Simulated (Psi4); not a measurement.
**F2 (fluorine): TPSSh/cc-pVTZ**

Aim: the vertical singlet–triplet gap of F2 (fluorine) at TPSSh/cc-pVTZ, from 2 runs. 

The results are computed with Psi4 1.11.

1 further run of the same task is left out (set aside as unsound or not needed).

## (1) The structure to begin with

The species is F2 (2 atoms), meant as a singlet with charge 0. SMILES: `FF`. The coordinates come from a PBE0-D4/def2-TZVP relaxation.

Bond lengths: F1–F2 1.376 Å.

## (2) A single-point energy at TPSSh/cc-pVTZ

input.in reads:

```
memory 1.6 GB

molecule system {
  F     -0.583900     0.212400    -0.295000
  F      0.583900    -0.212400     0.295000
  symmetry c1
  no_reorient
  no_com
}

set {
  basis                cc-pVTZ
  puream               true
  e_convergence        1e-09
  d_convergence        1e-08
  scf_type             pk
  dft_radial_points    99
  dft_spherical_points 590
}

e, wfn = energy("tpssh", return_wfn=True)
oeprop(wfn, "LOWDIN_CHARGES", "QUADRUPOLE", "MULLIKEN_CHARGES")
```

The run is started by

```console
$ psi4 -n 1 input.in input.out
```

input.out:

```text
Psi4 1.11 release

   => Loading Basis Set <=

    Name: CC-PVTZ
    Role: ORBITAL
    Keyword: BASIS

         ---------------------------------------------------------
                                   SCF
                              RKS Reference
                        1 Threads,   1525 MiB Core
         ---------------------------------------------------------

  ==> Geometry <==

    Molecular point group: c1
    Full point group: D_inf_h

    Geometry (in Angstrom), charge = 0, multiplicity = 1:

       Center              X                  Y                   Z               Mass
    ------------   -----------------  -----------------  -----------------  -----------------
         F           -0.583900000000     0.212400000000    -0.295000000000    18.998403162730
         F            0.583900000000    -0.212400000000     0.295000000000    18.998403162730

  Running in c1 symmetry.

  Rotational constants: A = ************  B =      0.93781  C =      0.93781 [cm^-1]
  Rotational constants: A = ************  B =  28114.95415  C =  28114.95415 [MHz]
  Nuclear repulsion =   31.159450748216873

  Charge       = 0
  Multiplicity = 1
  Electrons    = 18
  Nalpha       = 9
  Nbeta        = 9

  ==> Algorithm <==

  SCF Algorithm Type is PK.
  DIIS enabled.
  MOM disabled.
  Fractional occupation disabled.
  Guess Type is SAD.
  Energy threshold   = 1.00e-09
  Density threshold  = 1.00e-08
  Integral threshold = 1.00e-12

  ==> Primary Basis <==

  Basis Set: CC-PVTZ
    Blend: CC-PVTZ
    Number of shells: 20
    Number of basis functions: 60
    Number of Cartesian functions: 70
    Spherical Harmonics?: true
    Max angular momentum: 3

  ==> DFT Potential <==

   => LibXC <=

    Version 7.1.2

   => Composite Functional: TPSSH <=

    TPSSh Hyb-GGA Exchange-Correlation Functional

    Deriv               =              1
    GGA                 =           TRUE
    Meta                =           TRUE

    Exchange Hybrid     =           TRUE
    MP2 Hybrid          =          FALSE

   => Exchange Functionals <=

    0.9000   Tao, Perdew, Staroverov & Scuseria

   => Exact (HF) Exchange <=

    0.1000               HF

   => Correlation Functionals <=

    1.0000   Tao, Perdew, Staroverov & Scuseria

   => LibXC Density Thresholds  <==

    XC_HYB_MGGA_XC_TPSSH:  1.00E-15

   => Molecular Quadrature <=

    Radial Scheme          =       TREUTLER
    Pruning Scheme         =           NONE
    Nuclear Scheme         =       TREUTLER

    Blocking Scheme        =         OCTREE
    BS radius alpha        =              1
    Pruning alpha          =              1
    Radial Points          =             99
    Spherical Points       =            590
    Total Points           =         110194
    Total Blocks           =            866
    Max Points             =            256
    Max Functions          =             60
    Weights Tolerance      =       1.00E-15

  ==> Integral Setup <==

  Using in-core PK algorithm.
   Calculation information:
      Number of atoms:                   2
      Number of AO shells:              20
      Number of primitives:             52
      Number of atomic orbitals:        70
      Number of basis functions:        60

      Integral cutoff                 1.00e-12
      Number of threads:                 1

  Performing in-core PK
  Using 3350730 doubles for integral storage.
  We computed 22155 shell quartets total.
  Whereas there are 22155 unique shell quartets.

  ==> DiskJK: Disk-Based J/K Matrices <==

    J tasked:                  Yes
    K tasked:                  Yes
    wK tasked:                  No
    Memory [MiB]:              692
    Schwarz Cutoff:          1E-12

  Cached 100.0% of DFT collocation blocks in 0.442 [GiB].

  Minimum eigenvalue in the overlap matrix is 1.4160976858E-02.
  Reciprocal condition number of the overlap matrix is 4.3471413662E-03.
    Using symmetric orthogonalization.

  ==> Pre-Iterations <==

  SCF Guess: Superposition of Atomic Densities via on-the-fly atomic UHF (no occupation information).

   -------------------------
    Irrep   Nso     Nmo
   -------------------------
     A         60      60
   -------------------------
    Total      60      60
   -------------------------

  ==> Iterations <==

                        Total Energy        Delta E     RMS |[F,P]|

   @RKS iter SAD:  -199.33670689002525   -1.99337e+02   0.00000e+00
   @RKS iter   1:  -199.57086152100914   -2.34155e-01   3.70940e-03 DIIS/ADIIS
   @RKS iter   2:  -199.57791753180663   -7.05601e-03   2.09770e-03 DIIS/ADIIS
   @RKS iter   3:  -199.58150921564635   -3.59168e-03   2.75011e-04 DIIS/ADIIS
   @RKS iter   4:  -199.58156451302494   -5.52974e-05   1.05731e-04 DIIS/ADIIS
   @RKS iter   5:  -199.58157486487983   -1.03519e-05   7.32822e-07 DIIS
   @RKS iter   6:  -199.58157486533631   -4.56481e-10   7.34503e-08 DIIS
   @RKS iter   7:  -199.58157486534176   -5.45697e-12   2.62564e-09 DIIS
  Energy and wave function converged.

  ==> Post-Iterations <==

   Electrons on quadrature grid:
      Ntotal   =   18.0000000241 ; deviation = 2.409e-08

    Orbital Energies [Eh]
    ---------------------

    Doubly Occupied:

       1A    -24.701205     2A    -24.701183     3A     -1.334835
       4A     -1.074203     5A     -0.586387     6A     -0.514996
       7A     -0.514996     8A     -0.374167     9A     -0.374167

    Virtual:

      10A     -0.144266    11A      0.613305    12A      0.661659
      13A      0.661659    14A      0.755430    15A      0.791625
      16A      0.791625    17A      0.905079    18A      1.464501
      19A      1.578807    20A      1.578807    21A      1.771254
      22A      1.771254    23A      2.017857    24A      2.017857
      25A      2.075555    26A      2.506000    27A      2.506000
      28A      2.934679    29A      4.237137    30A      4.360479
      31A      4.360479    32A      4.550105    33A      4.550105
      34A      5.260993    35A      6.377945    36A      6.377945
      37A      6.409899    38A      6.646754    39A      6.646755
      40A      6.847333    41A      6.847333    42A      6.883344
      43A      6.883344    44A      6.990959    45A      6.990961
      46A      7.367574    47A      7.367574    48A      7.676730
      49A      8.117035    50A      8.117037    51A      8.124933
      52A      8.124933    53A      8.281279    54A      8.281282
      55A      8.383576    56A      8.837535    57A      8.837535
      58A      9.402480    59A      9.629349    60A     10.335874

    Final Occupation by Irrep:
              A
    DOCC [     9 ]
    NA   [     9 ]
    NB   [     9 ]

  @RKS Final Energy:  -199.58157486534176

   => Energetics <=

    Nuclear Repulsion Energy =             31.1594507482168730
    One-Electron Energy =                -340.2908684852909573
    Two-Electron Energy =                 128.3428674875752904
    DFT Exchange-Correlation Energy =     -18.7930246158430059
    Empirical Dispersion Energy =           0.0000000000000000
    VV10 Nonlocal Energy =                  0.0000000000000000
    Total Energy =                       -199.5815748653417643

Computation Completed

Properties will be evaluated at   0.000000,   0.000000,   0.000000 [a0]

Properties computed using the SCF density matrix

 Multipole Moments:

 ------------------------------------------------------------------------------------
     Multipole            Electronic (a.u.)      Nuclear  (a.u.)        Total (a.u.)
 ------------------------------------------------------------------------------------

 L = 1.  Multiply by 2.5417464519 to convert [e a0] to [Debye]
 Dipole X            :         -0.0000000            0.0000000           -0.0000000
 Dipole Y            :          0.0000000            0.0000000            0.0000000
 Dipole Z            :         -0.0000000            0.0000000           -0.0000000
 Magnitude           :                                                    0.0000000

 ------------------------------------------------------------------------------------

	total time  =          4 seconds =       0.07 minutes

Properties will be evaluated at   0.000000,   0.000000,   0.000000 [a0]
OEProp: No title given, name of density matrix used for the following properties is 'SCF density'

 Multipole Moments:

 ------------------------------------------------------------------------------------
     Multipole            Electronic (a.u.)      Nuclear  (a.u.)        Total (a.u.)
 ------------------------------------------------------------------------------------

 L = 1.  Multiply by 2.5417464519 to convert [e a0] to [Debye]
 Dipole X            :         -0.0000000            0.0000000           -0.0000000
 Dipole Y            :          0.0000000            0.0000000            0.0000000
 Dipole Z            :         -0.0000000            0.0000000           -0.0000000
 Magnitude           :                                                    0.0000000

 L = 2.  Multiply by 1.3450342976 to convert [e a0^2] to [Debye ang]
 Quadrupole XX       :        -28.5629685           21.9152884           -6.6476801
 Quadrupole XY       :          7.8191647           -7.9719254           -0.1527607
 Quadrupole XZ       :        -10.8599509           11.0721186            0.2121677
 Quadrupole YY       :         -9.9119349            2.8998749           -7.0120599
 Quadrupole YZ       :          3.9504257           -4.0276040           -0.0771783
 Quadrupole ZZ       :        -12.5543307            5.5938945           -6.9604362
 Traceless XX        :        -11.5532238           11.7789358            0.2257120
 Traceless YY        :          7.0978098           -7.2364777           -0.1386678
 Traceless ZZ        :          4.4554140           -4.5424581           -0.0870441

 ------------------------------------------------------------------------------------
  Mulliken Charges: (a.u.)
   Center  Symbol    Alpha    Beta     Spin     Total
       1     F     4.50000  4.50000  0.00000  0.00000
       2     F     4.50000  4.50000  0.00000 -0.00000

   Total alpha =  9.00000, Total beta =  9.00000, Total charge =  0.00000

  Lowdin Charges: (a.u.)
   Center  Symbol    Alpha    Beta     Spin     Total
       1     F     4.50000  4.50000  0.00000  0.00000
       2     F     4.50000  4.50000  0.00000 -0.00000

  Total alpha =  9.00000, Total beta =  9.00000, Total charge =  0.00000

    Psi4 run time: 0:00:03.76
```

It took 4.8 s on 1 thread of Intel Xeon 6975P-C (Granite Rapids), shared host; peak memory 0.69 GiB.

## (3) The triplet at the same level

f2.xyz reads:

```xyz
2
F2
F     -0.583900     0.212400    -0.295000
F      0.583900    -0.212400     0.295000
```

run.py reads:

```python
import numpy as np
from ase.calculators.psi4 import Psi4
from ase.io import read

a = read('f2.xyz')
calc = Psi4(atoms=a, method='tpssh', basis='cc-pVTZ', memory='1600MB', num_threads=1, charge=0, multiplicity=3, label='f2', reference='uks')
calc.psi4.set_options({'puream': True, 'e_convergence': 1e-09, 'd_convergence': 1e-08, 'scf_type': 'pk', 'dft_radial_points': 99, 'dft_spherical_points': 590, 'maxiter': 200})
a.calc = calc

print(f'energy: {a.get_potential_energy():.6f} eV')
```

The run is started by

```console
$ python run.py
```

f2.dat:

```text
=> Loading Basis Set <=

    Name: CC-PVTZ
    Role: ORBITAL
    Keyword: BASIS

         ---------------------------------------------------------
                                   SCF
                              UKS Reference
                        1 Threads,   1525 MiB Core
         ---------------------------------------------------------

  ==> Geometry <==

    Molecular point group: c1
    Full point group: D_inf_h

    Geometry (in Angstrom), charge = 0, multiplicity = 3:

       Center              X                  Y                   Z               Mass
    ------------   -----------------  -----------------  -----------------  -----------------
         F           -0.583900000000     0.212400000000    -0.295000000000    18.998403162730
         F            0.583900000000    -0.212400000000     0.295000000000    18.998403162730

  Running in c1 symmetry.

  Rotational constants: A = ************  B =      0.93781  C =      0.93781 [cm^-1]
  Rotational constants: A = ************  B =  28114.95415  C =  28114.95415 [MHz]
  Nuclear repulsion =   31.159450748216873

  Charge       = 0
  Multiplicity = 3
  Electrons    = 18
  Nalpha       = 10
  Nbeta        = 8

  ==> Algorithm <==

  SCF Algorithm Type is PK.
  DIIS enabled.
  MOM disabled.
  Fractional occupation disabled.
  Guess Type is SAD.
  Energy threshold   = 1.00e-09
  Density threshold  = 1.00e-08
  Integral threshold = 1.00e-12

  ==> Primary Basis <==

  Basis Set: CC-PVTZ
    Blend: CC-PVTZ
    Number of shells: 20
    Number of basis functions: 60
    Number of Cartesian functions: 70
    Spherical Harmonics?: true
    Max angular momentum: 3

  ==> DFT Potential <==

   => LibXC <=

    Version 7.1.2

   => Composite Functional: TPSSH <=

    TPSSh Hyb-GGA Exchange-Correlation Functional

    Deriv               =              1
    GGA                 =           TRUE
    Meta                =           TRUE

    Exchange Hybrid     =           TRUE
    MP2 Hybrid          =          FALSE

   => Exchange Functionals <=

    0.9000   Tao, Perdew, Staroverov & Scuseria

   => Exact (HF) Exchange <=

    0.1000               HF

   => Correlation Functionals <=

    1.0000   Tao, Perdew, Staroverov & Scuseria

   => LibXC Density Thresholds  <==

    XC_HYB_MGGA_XC_TPSSH:  1.00E-15

   => Molecular Quadrature <=

    Radial Scheme          =       TREUTLER
    Pruning Scheme         =           NONE
    Nuclear Scheme         =       TREUTLER

    Blocking Scheme        =         OCTREE
    BS radius alpha        =              1
    Pruning alpha          =              1
    Radial Points          =             99
    Spherical Points       =            590
    Total Points           =         110194
    Total Blocks           =            866
    Max Points             =            256
    Max Functions          =             60
    Weights Tolerance      =       1.00E-15

  ==> Integral Setup <==

  Using in-core PK algorithm.
   Calculation information:
      Number of atoms:                   2
      Number of AO shells:              20
      Number of primitives:             52
      Number of atomic orbitals:        70
      Number of basis functions:        60

      Integral cutoff                 1.00e-12
      Number of threads:                 1

  Performing in-core PK
  Using 3350730 doubles for integral storage.
  We computed 22155 shell quartets total.
  Whereas there are 22155 unique shell quartets.

  ==> DiskJK: Disk-Based J/K Matrices <==

    J tasked:                  Yes
    K tasked:                  Yes
    wK tasked:                  No
    Memory [MiB]:              692
    Schwarz Cutoff:          1E-12

  Cached 100.0% of DFT collocation blocks in 0.442 [GiB].

  Minimum eigenvalue in the overlap matrix is 1.4160976858E-02.
  Reciprocal condition number of the overlap matrix is 4.3471413662E-03.
    Using symmetric orthogonalization.

  ==> Pre-Iterations <==

  SCF Guess: Superposition of Atomic Densities via on-the-fly atomic UHF (no occupation information).

   -------------------------
    Irrep   Nso     Nmo
   -------------------------
     A         60      60
   -------------------------
    Total      60      60
   -------------------------

  ==> Iterations <==

                        Total Energy        Delta E     RMS |[F,P]|

   @UKS iter SAD:  -199.33670689002537   -1.99337e+02   0.00000e+00
   @UKS iter   1:  -199.44255668849854   -1.05850e-01   3.47336e-03 DIIS/ADIIS
   @UKS iter   2:  -199.44976338196909   -7.20669e-03   2.27451e-03 DIIS/ADIIS
   @UKS iter   3:  -199.45400285925501   -4.23948e-03   5.35524e-04 DIIS/ADIIS
   @UKS iter   4:  -199.45427162441530   -2.68765e-04   1.26645e-04 DIIS/ADIIS
   @UKS iter   5:  -199.45428703988804   -1.54155e-05   7.78275e-06 DIIS
   @UKS iter   6:  -199.45428716114179   -1.21254e-07   8.75574e-07 DIIS
   @UKS iter   7:  -199.45428716265965   -1.51786e-09   5.05423e-08 DIIS
   @UKS iter   8:  -199.45428716266346   -3.80851e-12   3.94842e-09 DIIS
  Energy and wave function converged.

  ==> Post-Iterations <==

   Electrons on quadrature grid:
      Nalpha   =   10.0000000148 ; deviation = 1.476e-08
      Nbeta    =    8.0000000126 ; deviation = 1.264e-08
      Ntotal   =   18.0000000274 ; deviation = 2.740e-08

   @Spin Contamination Metric:   5.739071477E-03
   @S^2 Expected:                2.000000000E+00
   @S^2 Observed:                2.005739071E+00
   @S   Expected:                1.000000000E+00
   @S   Observed:                1.000000000E+00

    Orbital Energies [Eh]
    ---------------------

    Alpha Occupied:

       1A    -24.685338     2A    -24.685320     3A     -1.353210
       4A     -1.109363     5A     -0.621923     6A     -0.563458
       7A     -0.514596     8A     -0.430577     9A     -0.377117
      10A     -0.235862

    Alpha Virtual:

      11A      0.599382    12A      0.634436    13A      0.660460
      14A      0.743227    15A      0.768353    16A      0.789910
      17A      0.891146    18A      1.444921    19A      1.566377
      20A      1.592454    21A      1.748812    22A      1.749109
      23A      1.991709    24A      1.992030    25A      2.082713
      26A      2.474121    27A      2.504553    28A      2.924506
      29A      4.231569    30A      4.318818    31A      4.361111
      32A      4.502053    33A      4.546150    34A      5.240917
      35A      6.357895    36A      6.392441    37A      6.414852
      38A      6.627492    39A      6.629805    40A      6.800899
      41A      6.800929    42A      6.836158    43A      6.836165
      44A      6.971028    45A      6.971159    46A      7.350638
      47A      7.385866    48A      7.681100    49A      8.070278
      50A      8.070876    51A      8.076527    52A      8.119314
      53A      8.233206    54A      8.233254    55A      8.364623
      56A      8.788123    57A      8.828811    58A      9.384961
      59A      9.618629    60A     10.334316

    Beta Occupied:

       1A    -24.645950     2A    -24.645908     3A     -1.266074
       4A     -1.021206     5A     -0.517425     6A     -0.487903
       7A     -0.445227     8A     -0.347830

    Beta Virtual:

       9A     -0.262007    10A     -0.051313    11A      0.640105
      12A      0.672748    13A      0.685089    14A      0.779689
      15A      0.803010    16A      0.816190    17A      0.931602
      18A      1.491117    19A      1.614828    20A      1.617614
      21A      1.784556    22A      1.786850    23A      2.030937
      24A      2.033645    25A      2.130675    26A      2.540793
      27A      2.543400    28A      2.985713    29A      4.321699
      30A      4.401082    31A      4.412047    32A      4.587818
      33A      4.597456    34A      5.324972    35A      6.425227
      36A      6.441546    37A      6.474778    38A      6.688195
      39A      6.690027    40A      6.860300    41A      6.860744
      42A      6.896250    43A      6.896736    44A      7.038309
      45A      7.039961    46A      7.443176    47A      7.453836
      48A      7.779115    49A      8.163025    50A      8.163562
      51A      8.209697    52A      8.211679    53A      8.322493
      54A      8.323068    55A      8.477234    56A      8.905694
      57A      8.908265    58A      9.456186    59A      9.697652
      60A     10.410698

    Final Occupation by Irrep:
              A
    DOCC [     8 ]
    SOCC [     2 ]
    NA   [    10 ]
    NB   [     8 ]

  @UKS Final Energy:  -199.45428716266346

   => Energetics <=

    Nuclear Repulsion Energy =             31.1594507482168730
    One-Electron Energy =                -340.3991384161884071
    Two-Electron Energy =                 128.6330493573740625
    DFT Exchange-Correlation Energy =     -18.8476488520660048
    Empirical Dispersion Energy =           0.0000000000000000
    VV10 Nonlocal Energy =                  0.0000000000000000
    Total Energy =                       -199.4542871626634621

  UHF NO Occupations:
  HONO-2 :    8  A 1.9984237
  HONO-1 :    9  A 1.0000000
  HONO-0 :   10  A 1.0000000
  LUNO+0 :   11  A 0.0015763
  LUNO+1 :   12  A 0.0007048
  LUNO+2 :   13  A 0.0001953
  LUNO+3 :   14  A 0.0001859

Computation Completed

Properties will be evaluated at   0.000000,   0.000000,   0.000000 [a0]

Properties computed using the SCF density matrix

 Multipole Moments:

 ------------------------------------------------------------------------------------
     Multipole            Electronic (a.u.)      Nuclear  (a.u.)        Total (a.u.)
 ------------------------------------------------------------------------------------

 L = 1.  Multiply by 2.5417464519 to convert [e a0] to [Debye]
 Dipole X            :          0.0000000            0.0000000            0.0000000
 Dipole Y            :         -0.0000000            0.0000000           -0.0000000
 Dipole Z            :          0.0000000            0.0000000            0.0000000
 Magnitude           :                                                    0.0000000

 ------------------------------------------------------------------------------------

	total time  =          6 seconds =       0.10 minutes
```

Standard output:

```text
energy: -5427.427602 eV
```

Run time: 7.5 s. Hardware: 1 thread of Intel Xeon 6975P-C (Granite Rapids), shared host; peak memory 0.72 GiB.

## (4) Results

Level: TPSSh/cc-pVTZ.

| quantity | value |
| --- | --- |
| singlet: total energy | -199.58157 Eh |
| singlet: dipole moment | 0.00 D |
| singlet: HOMO energy | -10.18 eV |
| singlet: LUMO energy | -3.93 eV |
| singlet: HOMO–LUMO gap | 6.26 eV |
| triplet: total energy | -199.45429 Eh |
| triplet: dipole moment | 0.00 D |
| triplet: HOMO energy (highest over α and β) | -6.42 eV |
| triplet: ⟨S²⟩ | 2.006 |
| vertical energy of the triplet above the singlet | 3.464 eV |

In words: At this shape the triplet lies 3.46 eV (80 kcal/mol) above the singlet.
